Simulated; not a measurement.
# How the cohesive energy of rock-salt ScN moves with the method

No measured value is used here.

```csv
level (code),value (eV/atom),cell (Å³/atom)
LDA,7.66,10.85
PBE,6.60,11.48
rVV10,(withheld),11.62
r²SCAN+rVV10,(withheld),11.31
r²SCAN0,6.28,11.28
Hartree–Fock,4.02,11.87
```

**Question.** Complete the blanks.

**Answer.** 
- rVV10, value (eV/atom): 6.80
- r²SCAN+rVV10, value (eV/atom): 6.76

Free atoms are spin-polarised, in the lowest state found; at levels without +SOC their spin–orbit coupling is left out. For LDA the Sc atom was set up with three unpaired electrons, for PBE, rVV10, r²SCAN+rVV10 and r²SCAN0 with one, as in the real atom's ground state, so part of LDA's distance from them may come from the atom. r²SCAN0, Hartree–Fock: the free atom's electronic state is in doubt. Each level is taken at its own relaxed cell. Cutoffs and k meshes differ between the levels. The program's density-functional and Hartree–Fock values are scalar-relativistic unless marked +SOC, with PAW data made under PBE.
